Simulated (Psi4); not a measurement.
**SiH2O (oxosilane): CCSD(T)/cc-pCVDZ**

What is the vertical ionisation energy of SiH2O (oxosilane) at CCSD(T)/cc-pCVDZ? The job is set up through a Python script.

The results are computed with Psi4 1.11.

**1. Starting point**

SiH2O has 4 atoms, charge 0, and is taken as a singlet. As SMILES, `O=[SiH2]`. The coordinates come from a PBE0-D4/def2-TZVP relaxation.

Bond lengths: O1–Si2 1.516 Å, Si2–H3 1.485 Å, Si2–H4 1.486 Å. Angles: O1–Si2–H3 124.0°, O1–Si2–H4 124.0°, H3–Si2–H4 111.9°.

**2. A single-point energy at CCSD(T)/cc-pCVDZ**

Contents of job.py:

```python
import psi4

psi4.set_memory('1600 MB')
psi4.set_num_threads(1)
psi4.core.set_output_file('psi4.out', False)

geom = psi4.geometry("""
0 1
O     -0.53517044     0.78140175     2.77695254
Si    -0.01266117     0.01851932     0.06595144
H      0.83129052    -2.54357136    -0.71091497
H     -0.28345892     1.74365030    -2.13217799
units bohr
symmetry c1
""")

psi4.set_options(dict(basis='cc-pCVDZ', puream=True, scf_type='pk', num_frozen_docc=0))

e_tot, wfn = psi4.energy("ccsd(t)", return_wfn=True)
print(f'ccsd(t) energy: {e_tot:.10f} Eh')
```

Launch:

```sh
python job.py
```

psi4.out:

```text
[...]
  Running in c1 symmetry.
[...]
  Nuclear repulsion =   52.484790023665980
[...]
  Multiplicity = 1
[...]
  Nalpha       = 12
  Nbeta        = 12
[...]
    Number of basis functions: 55
[...]
   @RHF iter   1:  -364.77582416747208   -6.83785e-01   1.06435e-02 DIIS/ADIIS
[...]
   @RHF iter  12:  -364.92806152877682   -8.52651e-13   1.35710e-09 DIIS
[...]
    Orbital Energies [Eh]
    ---------------------
    Doubly Occupied:
       1A    -68.840517     2A    -20.513359     3A     -6.187351
       4A     -4.294025     5A     -4.293566     6A     -4.291335
       7A     -1.249194     8A     -0.701260     9A     -0.549348
      10A     -0.520282    11A     -0.449352    12A     -0.436820
[...]
  @RHF Final Energy:  -364.92806152877682
   => Energetics <=
    Nuclear Repulsion Energy =             52.4847900236659797
    One-Electron Energy =                -610.1728855853228879
    Two-Electron Energy =                 192.7600340328800996
    Total Energy =                       -364.9280615287768796
[...]
 Multipole Moments:
 ------------------------------------------------------------------------------------
     Multipole            Electronic (a.u.)      Nuclear  (a.u.)        Total (a.u.)
 ------------------------------------------------------------------------------------
 L = 1.  Multiply by 2.5417464519 to convert [e a0] to [Debye]
 Dipole X            :         -0.1561332            0.4532372            0.2971040
 Dipole Y            :          0.2280297           -0.6618064           -0.4337766
 Dipole Z            :          0.8109332           -2.3521705           -1.5412374
 Magnitude           :                                                    1.6284488
[...]
      * MP2 total energy                      = -365.461739540766700
[...]
      * CCSD total energy                     = -365.478024592731629
[...]
      * CCSD(T) total energy                  = -365.489048165354575
```

The script printed:

```text
ccsd(t) energy: -365.4890481654 Eh
```

Run time: 18 s. Hardware: 1 thread of Intel Xeon Platinum 8488C (Sapphire Rapids), shared host; peak memory 0.3 GiB.

**3. The doublet cation, same level**

Contents of calc.py:

```python
import psi4

psi4.set_memory(1600000000)
psi4.set_num_threads(1)
psi4.set_output_file('h2osi.out', False)

mol = psi4.geometry("""
1 2
O     -0.53517044     0.78140175     2.77695254
Si    -0.01266117     0.01851932     0.06595144
H      0.83129052    -2.54357136    -0.71091497
H     -0.28345892     1.74365030    -2.13217799
units au
symmetry c1
""")

psi4.set_options({
    'basis': 'cc-pCVDZ',
    'reference': 'uhf',
    'puream': True,
    'scf_type': 'pk',
    'num_frozen_docc': 0,
    'maxiter': 100,
})

energy_value = psi4.energy("ccsd(t)", molecule=mol)
print('E =', round(energy_value, 9))
```

Launch:

```sh
python calc.py
```

h2osi.out:

```text
[...]
  Running in c1 symmetry.
[...]
  Nuclear repulsion =   52.484790023665980
[...]
  Multiplicity = 2
[...]
  Nalpha       = 12
  Nbeta        = 11
[...]
    Number of basis functions: 55
[...]
   @UHF iter   1:  -364.32548924187989   -2.33450e-01   1.00509e-02 ADIIS/DIIS
[...]
   @UHF iter  16:  -364.59989275096183   -6.30962e-12   9.44391e-09 DIIS
[...]
   @S^2 Observed:                7.606225383E-01
[...]
    Orbital Energies [Eh]
    ---------------------
    Alpha Occupied:
       1A    -69.148053     2A    -20.939224     3A     -6.495796
       4A     -4.603087     5A     -4.600518     6A     -4.598385
       7A     -1.714046     8A     -1.009004     9A     -0.981833
      10A     -0.885794    11A     -0.882136    12A     -0.771463
    Alpha Virtual:
      13A     -0.210565    14A     -0.115983    15A     -0.053743
      16A     -0.000481    17A      0.115476    18A      0.152950
      19A      0.207144    20A      0.216918    21A      0.261400
      22A      0.330085    23A      0.332807    24A      0.368657
      25A      0.547448    26A      0.691389    27A      0.857333
[...]
  @UHF Final Energy:  -364.59989275096183
   => Energetics <=
    Nuclear Repulsion Energy =             52.4847900236659797
    One-Electron Energy =                -602.1854027980408546
    Two-Electron Energy =                 185.1007200234130607
    Total Energy =                       -364.5998927509618852
  UHF NO Occupations:
  HONO-2 :   10  A 1.9985522
  HONO-1 :   11  A 1.9979669
  HONO-0 :   12  A 1.0000000
  LUNO+0 :   13  A 0.0020331
  LUNO+1 :   14  A 0.0014478
[...]
 Multipole Moments:
 ------------------------------------------------------------------------------------
     Multipole            Electronic (a.u.)      Nuclear  (a.u.)        Total (a.u.)
 ------------------------------------------------------------------------------------
 L = 1.  Multiply by 2.5417464519 to convert [e a0] to [Debye]
 Dipole X            :         -0.2070584            0.4532372            0.2461788
 Dipole Y            :          0.3024069           -0.6618064           -0.3593994
 Dipole Z            :          1.0750563           -2.3521705           -1.2771142
 Magnitude           :                                                    1.3493675
[...]
      * MP2 total energy                      = -365.061045898631505
[...]
      * CCSD total energy                     = -365.095302328700370
[...]
      * CCSD(T) total energy                     = -365.102440236140069
```

Standard output:

```text
E = -365.102440236
```

Run time: 50 s. Hardware: 1 thread of Intel Xeon Platinum 8488C (Sapphire Rapids), shared host; peak memory 0.29 GiB.

**4. What came out**

Level: CCSD(T)/cc-pCVDZ.

| quantity | value |
| --- | --- |
| singlet SiH2O: total energy | -365.48905 Eh |
| singlet SiH2O: HOMO energy (Hartree–Fock orbitals) | -11.89 eV |
| singlet SiH2O: LUMO energy (Hartree–Fock orbitals) | 1.41 eV |
| singlet SiH2O: HOMO–LUMO gap (Hartree–Fock orbitals) | 13.30 eV |
| singlet SiH2O: correlation energy | -561.0 mEh |
| singlet SiH2O: (T) correction | -11.02 mEh |
| singlet SiH2O: T1 diagnostic | 0.018 |
| doublet cation: total energy | -365.10244 Eh |
| doublet cation: HOMO energy (Hartree–Fock orbitals) (highest over α and β) | -20.99 eV |
| doublet cation: LUMO energy (Hartree–Fock orbitals) (lowest over α and β) | -6.76 eV |
| doublet cation: correlation energy | -502.5 mEh |
| doublet cation: (T) correction | -7.14 mEh |
| doublet cation: ⟨S²⟩ of the reference determinant | 0.761 |
| doublet cation: T1 diagnostic | 0.033 |
| vertical ionisation energy (to the doublet cation) | 10.520 eV |

**Reading.** The vertical ionisation energy comes to 10.52 eV (243 kcal/mol). The triples (singlet SiH2O) make up 2.0 % of the correlation energy. The triples (doublet cation) make up 1.4 % of the correlation energy.
